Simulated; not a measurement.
**Molecular dynamics of C$_{4}$H$_{5}$FO**

Input file:

```yaml
crystal:
  periodic: [false, false, false]
  atoms:
    - { symbol: C, position_ang: [-0.481636, -0.589415, 1.628932] }
    - { symbol: O, position_ang: [0.495715, 0.215216, 0.886446] }
    - { symbol: C, position_ang: [0.483695, -0.017462, -0.492291] }
    - { symbol: F, position_ang: [0.817614, -1.402769, -0.73383] }
    - { symbol: C, position_ang: [0.9042, 1.000447, -1.454134] }
    - { symbol: C, position_ang: [-0.381936, 0.663589, -1.477383] }
    - { symbol: H, position_ang: [-0.260946, -1.65395, 1.509969] }
    - { symbol: H, position_ang: [-1.499795, -0.374242, 1.277085] }
    - { symbol: H, position_ang: [-0.369534, -0.285544, 2.669321] }
    - { symbol: H, position_ang: [1.708631, 1.588363, -1.863075] }
    - { symbol: H, position_ang: [-1.350507, 0.798767, -1.930541] }
basis:
  gaussian: { orbitals: "6-31G" }
hamiltonian:
  xc: r2scan
  dispersion: d4
md:
  timestep: 0.25
  n_steps: 319
  ensemble: nvt_langevin
  temperature: 300.0
  initial_velocities: maxwell_boltzmann
  seed: 44008
  friction: 0.01
```

Launched with:

```bash
$ dft run input.yaml --threads 2 --pin off --max-ram 3072MiB --backend cpu --events-out ev --progress --plain --runs-dir out
```

It starts from a relaxed structure.

Output, in part (one step line in 6, the closing report, with atoms numbered from 0):

```
md step     0: t =     0.00 fs  T =   272.7 K  F+E_penalty+E_count = -8982.96287078 eV  E_kin = 0.387780 eV  (26 SCF iters)
md step     6: t =     1.50 fs  T =   217.6 K  F+E_penalty+E_count = -8982.89743207 eV  E_kin = 0.309419 eV  (25 SCF iters)
md step    12: t =     3.00 fs  T =   186.2 K  F+E_penalty+E_count = -8982.83119604 eV  E_kin = 0.264778 eV  (23 SCF iters)
md step    18: t =     4.50 fs  T =   206.3 K  F+E_penalty+E_count = -8982.85514400 eV  E_kin = 0.293264 eV  (24 SCF iters)
md step    24: t =     6.00 fs  T =   190.9 K  F+E_penalty+E_count = -8982.83646925 eV  E_kin = 0.271414 eV  (23 SCF iters)
md step    30: t =     7.50 fs  T =   138.1 K  F+E_penalty+E_count = -8982.79152241 eV  E_kin = 0.196331 eV  (24 SCF iters)
md step    36: t =     9.00 fs  T =   162.9 K  F+E_penalty+E_count = -8982.83185711 eV  E_kin = 0.231618 eV  (24 SCF iters)
md step    42: t =    10.50 fs  T =   186.6 K  F+E_penalty+E_count = -8982.87908893 eV  E_kin = 0.265388 eV  (25 SCF iters)
md step    48: t =    12.00 fs  T =   178.7 K  F+E_penalty+E_count = -8982.84669222 eV  E_kin = 0.254156 eV  (25 SCF iters)
md step    54: t =    13.50 fs  T =   163.9 K  F+E_penalty+E_count = -8982.81519625 eV  E_kin = 0.233015 eV  (25 SCF iters)
md step    60: t =    15.00 fs  T =   194.5 K  F+E_penalty+E_count = -8982.84868685 eV  E_kin = 0.276600 eV  (24 SCF iters)
md step    66: t =    16.50 fs  T =   224.1 K  F+E_penalty+E_count = -8982.85697839 eV  E_kin = 0.318658 eV  (25 SCF iters)
md step    72: t =    18.00 fs  T =   188.5 K  F+E_penalty+E_count = -8982.80910532 eV  E_kin = 0.268026 eV  (25 SCF iters)
md step    78: t =    19.50 fs  T =   198.4 K  F+E_penalty+E_count = -8982.80282959 eV  E_kin = 0.282038 eV  (25 SCF iters)
md step    84: t =    21.00 fs  T =   197.9 K  F+E_penalty+E_count = -8982.80969235 eV  E_kin = 0.281419 eV  (24 SCF iters)
md step    90: t =    22.50 fs  T =   163.5 K  F+E_penalty+E_count = -8982.76481032 eV  E_kin = 0.232462 eV  (24 SCF iters)
md step    96: t =    24.00 fs  T =   193.7 K  F+E_penalty+E_count = -8982.76575350 eV  E_kin = 0.275363 eV  (24 SCF iters)
md step   102: t =    25.50 fs  T =   242.5 K  F+E_penalty+E_count = -8982.81497392 eV  E_kin = 0.344806 eV  (25 SCF iters)
md step   108: t =    27.00 fs  T =   247.5 K  F+E_penalty+E_count = -8982.81530202 eV  E_kin = 0.351906 eV  (24 SCF iters)
md step   114: t =    28.50 fs  T =   241.9 K  F+E_penalty+E_count = -8982.77682893 eV  E_kin = 0.343967 eV  (27 SCF iters)
md step   120: t =    30.00 fs  T =   236.8 K  F+E_penalty+E_count = -8982.76851240 eV  E_kin = 0.336643 eV  (24 SCF iters)
md step   126: t =    31.50 fs  T =   268.2 K  F+E_penalty+E_count = -8982.78225592 eV  E_kin = 0.381300 eV  (24 SCF iters)
md step   132: t =    33.00 fs  T =   266.1 K  F+E_penalty+E_count = -8982.75698899 eV  E_kin = 0.378321 eV  (25 SCF iters)
md step   138: t =    34.50 fs  T =   257.1 K  F+E_penalty+E_count = -8982.74457997 eV  E_kin = 0.365601 eV  (25 SCF iters)
md step   144: t =    36.00 fs  T =   292.9 K  F+E_penalty+E_count = -8982.78993687 eV  E_kin = 0.416507 eV  (23 SCF iters)
md step   150: t =    37.50 fs  T =   311.9 K  F+E_penalty+E_count = -8982.79965985 eV  E_kin = 0.443495 eV  (31 SCF iters)
md step   156: t =    39.00 fs  T =   275.5 K  F+E_penalty+E_count = -8982.75519990 eV  E_kin = 0.391674 eV  (24 SCF iters)
md step   162: t =    40.50 fs  T =   277.9 K  F+E_penalty+E_count = -8982.74859902 eV  E_kin = 0.395071 eV  (23 SCF iters)
md step   168: t =    42.00 fs  T =   326.0 K  F+E_penalty+E_count = -8982.80922452 eV  E_kin = 0.463529 eV  (30 SCF iters)
md step   174: t =    43.50 fs  T =   310.9 K  F+E_penalty+E_count = -8982.79894692 eV  E_kin = 0.442085 eV  (31 SCF iters)
md step   180: t =    45.00 fs  T =   279.4 K  F+E_penalty+E_count = -8982.74269229 eV  E_kin = 0.397336 eV  (24 SCF iters)
md step   186: t =    46.50 fs  T =   322.1 K  F+E_penalty+E_count = -8982.75819618 eV  E_kin = 0.458038 eV  (30 SCF iters)
md step   192: t =    48.00 fs  T =   299.6 K  F+E_penalty+E_count = -8982.74333151 eV  E_kin = 0.425981 eV  (32 SCF iters)
md step   198: t =    49.50 fs  T =   256.7 K  F+E_penalty+E_count = -8982.65949980 eV  E_kin = 0.364991 eV  (25 SCF iters)
md step   204: t =    51.00 fs  T =   244.3 K  F+E_penalty+E_count = -8982.63209322 eV  E_kin = 0.347385 eV  (24 SCF iters)
md step   210: t =    52.50 fs  T =   270.8 K  F+E_penalty+E_count = -8982.66675783 eV  E_kin = 0.385045 eV  (31 SCF iters)
md step   216: t =    54.00 fs  T =   285.7 K  F+E_penalty+E_count = -8982.68239487 eV  E_kin = 0.406285 eV  (30 SCF iters)
md step   222: t =    55.50 fs  T =   283.0 K  F+E_penalty+E_count = -8982.67766415 eV  E_kin = 0.402316 eV  (25 SCF iters)
md step   228: t =    57.00 fs  T =   304.3 K  F+E_penalty+E_count = -8982.69911121 eV  E_kin = 0.432689 eV  (31 SCF iters)
md step   234: t =    58.50 fs  T =   283.5 K  F+E_penalty+E_count = -8982.70405691 eV  E_kin = 0.403126 eV  (30 SCF iters)
md step   240: t =    60.00 fs  T =   282.4 K  F+E_penalty+E_count = -8982.66425326 eV  E_kin = 0.401483 eV  (32 SCF iters)
md step   246: t =    61.50 fs  T =   256.2 K  F+E_penalty+E_count = -8982.61759250 eV  E_kin = 0.364271 eV  (23 SCF iters)
md step   252: t =    63.00 fs  T =   262.2 K  F+E_penalty+E_count = -8982.60978671 eV  E_kin = 0.372781 eV  (31 SCF iters)
md step   258: t =    64.50 fs  T =   235.7 K  F+E_penalty+E_count = -8982.59946305 eV  E_kin = 0.335143 eV  (32 SCF iters)
md step   264: t =    66.00 fs  T =   252.9 K  F+E_penalty+E_count = -8982.60937456 eV  E_kin = 0.359542 eV  (31 SCF iters)
md step   270: t =    67.50 fs  T =   307.7 K  F+E_penalty+E_count = -8982.66292959 eV  E_kin = 0.437493 eV  (30 SCF iters)
md step   276: t =    69.00 fs  T =   317.3 K  F+E_penalty+E_count = -8982.66405658 eV  E_kin = 0.451169 eV  (31 SCF iters)
md step   282: t =    70.50 fs  T =   330.7 K  F+E_penalty+E_count = -8982.66056369 eV  E_kin = 0.470279 eV  (31 SCF iters)
md step   288: t =    72.00 fs  T =   294.8 K  F+E_penalty+E_count = -8982.64656708 eV  E_kin = 0.419171 eV  (31 SCF iters)
md step   294: t =    73.50 fs  T =   250.9 K  F+E_penalty+E_count = -8982.60549960 eV  E_kin = 0.356730 eV  (31 SCF iters)
md step   300: t =    75.00 fs  T =   235.1 K  F+E_penalty+E_count = -8982.59743920 eV  E_kin = 0.334272 eV  (31 SCF iters)
md step   306: t =    76.50 fs  T =   284.0 K  F+E_penalty+E_count = -8982.62771200 eV  E_kin = 0.403834 eV  (30 SCF iters)
md step   312: t =    78.00 fs  T =   244.6 K  F+E_penalty+E_count = -8982.60254303 eV  E_kin = 0.347716 eV  (30 SCF iters)
md step   318: t =    79.50 fs  T =   244.4 K  F+E_penalty+E_count = -8982.57869898 eV  E_kin = 0.347535 eV  (32 SCF iters)
md step   319: t =    79.75 fs  T =   254.1 K  F+E_penalty+E_count = -8982.58472873 eV  E_kin = 0.361296 eV  (27 SCF iters)
Total energy: -8982.58473489 eV, -330.1039003926 hartree
Atom 0 at    -0.676542    -0.920821     1.509271 Å, force    -1.757320     1.857005    -0.259934 eV/Å
Atom 1 at     0.235058     0.059161     1.026525 Å, force     1.101958     1.560367     0.948788 eV/Å
Atom 2 at     0.608352     0.060147    -0.284164 Å, force    -0.769347    -2.597756     0.083431 eV/Å
Atom 3 at     1.263648    -1.233148    -0.568256 Å, force     0.103586     0.243230     0.158434 eV/Å
Atom 4 at     1.002372     1.198759    -1.002035 Å, force     1.251784     3.313380    -0.875330 eV/Å
Atom 5 at    -0.115713     0.636006    -1.434106 Å, force    -0.522627    -0.398852    -0.525249 eV/Å
Atom 6 at    -0.549081    -1.772264     0.938618 Å, force     0.143217    -2.356375    -0.836967 eV/Å
Atom 7 at    -1.701551    -0.518698     1.392225 Å, force     0.061790    -0.287009    -0.129383 eV/Å
Atom 8 at    -0.522356    -1.026293     2.550646 Å, force     0.536417    -0.406581     1.070491 eV/Å
Atom 9 at     1.655320     2.100367    -1.061454 Å, force    -0.458819    -1.167078    -0.031461 eV/Å
Atom 10 at    -0.915414     0.551650    -2.170412 Å, force     0.309360     0.239670     0.397181 eV/Å
Dipole moment:    -0.430385     0.252446    -0.137584 e Å
```

All steps were run. A run of 0.08 ps of so small a system gives no equilibrium averages. Limits of this set-up: no polarisation functions.

The same pairs are bonded in the first frame and the last. Pairs count as bonded within 1.25 times the sum of covalent radii (0.12 Å more for H–H).

Last frame:

```xyz
11
Properties=species:S:1:pos:R:3
C -0.676 -0.921 1.509
O 0.235 0.059 1.026
C 0.608 0.060 -0.284
F 1.264 -1.233 -0.568
C 1.002 1.199 -1.002
C -0.116 0.636 -1.434
H -0.549 -1.772 0.939
H -1.702 -0.519 1.392
H -0.522 -1.026 2.551
H 1.655 2.100 -1.062
H -0.915 0.552 -2.170
```

Time of the run: 24 min on 2 threads of Arm Neoverse N1, on a shared host, peak memory 0.14 GiB.
